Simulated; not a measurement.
# Which is lower?

The two ends of one reaction step of C2H4ClF, closed shell (PBE0-D4/def2-TZVP).

A:

F1  (-1.407, -1.477, 1.320)
C2  (0.027, 0.362, -0.847)
H3  (-0.058, -0.388, -1.624)
Cl4  (-1.025, 1.696, -1.080)
C5  (0.865, 0.259, 0.175)
H6  (1.513, -0.607, 0.246)
H7  (0.943, 1.027, 0.934)
H8  (-0.858, -0.872, 0.875)
(Å)

B:

| atom | x (Å) | y (Å) | z (Å) |
| --- | --- | --- | --- |
| F1 | -1.2711 | -1.1482 | -0.2865 |
| C2 | -0.4629 | -0.0754 | -0.5178 |
| H3 | -0.0818 | -0.1585 | -1.5365 |
| Cl4 | -1.4643 | 1.3997 | -0.4931 |
| C5 | 0.6191 | -0.0125 | 0.5179 |
| H6 | 1.2027 | -0.9350 | 0.4816 |
| H7 | 1.2777 | 0.8338 | 0.3240 |
| H8 | 0.1806 | 0.0961 | 1.5103 |

Computed with an electronic-structure code (basis: def2-TZVPP); correlated methods freeze the cores. B3LYP uses VWN-RPA correlation.

(1) Which structure is lower at CCSD(T), and by how much? (Judge from chemistry; the value comes from the calculation.)

The T1 diagnostic stays at or below 0.011.

Results:

(1) By the calculation: B, by 14.60 kcal/mol (electronic energy, against the other). By their contacts, A is a complex of C₂H₃Cl (C=CCl) + HF and B is C₂H₄ClF (CC(F)Cl).

All methods give the same order:

```json
{"method": "SPW92", "E(B) − E(A) (kcal/mol)": "-21.49"}
{"method": "PBE-D4", "E(B) − E(A) (kcal/mol)": "-15.71"}
{"method": "BLYP-D4", "E(B) − E(A) (kcal/mol)": "-12.29"}
{"method": "r2SCAN-D4", "E(B) − E(A) (kcal/mol)": "-17.95"}
{"method": "B97M-V", "E(B) − E(A) (kcal/mol)": "-17.96"}
{"method": "PBE0-D4", "E(B) − E(A) (kcal/mol)": "-18.03"}
{"method": "B3LYP-D4", "E(B) − E(A) (kcal/mol)": "-14.68"}
{"method": "r2SCAN0-D4", "E(B) − E(A) (kcal/mol)": "-19.11"}
{"method": "BHLYP-D4", "E(B) − E(A) (kcal/mol)": "-17.64"}
{"method": "CAM-B3LYP-D4", "E(B) − E(A) (kcal/mol)": "-17.62"}
{"method": "wB97X-V", "E(B) − E(A) (kcal/mol)": "-19.79"}
{"method": "wB97M-V", "E(B) − E(A) (kcal/mol)": "-17.27"}
{"method": "B2PLYP", "E(B) − E(A) (kcal/mol)": "-14.74"}
{"method": "PBE-QIDH", "E(B) − E(A) (kcal/mol)": "-18.42"}
{"method": "RPA on PBE", "E(B) − E(A) (kcal/mol)": "-15.42"}
{"method": "HF", "E(B) − E(A) (kcal/mol)": "-17.62"}
{"method": "MP2", "E(B) − E(A) (kcal/mol)": "-14.14"}
{"method": "CCSD", "E(B) − E(A) (kcal/mol)": "-15.38"}
{"method": "CCSD(T)", "E(B) − E(A) (kcal/mol)": "-14.60"}
```

For scale, one of the runs: CCSD(T)/def2-TZVPP, 191 basis functions, launched by `dft run in.yaml --threads 2 --pin off --events-out ev --progress --plain --max-ram 4352MiB`. Hardware: 2 CPU threads of an Arm Neoverse V1, shared host. Wall time 75 s; peak host memory 2.1 GiB.
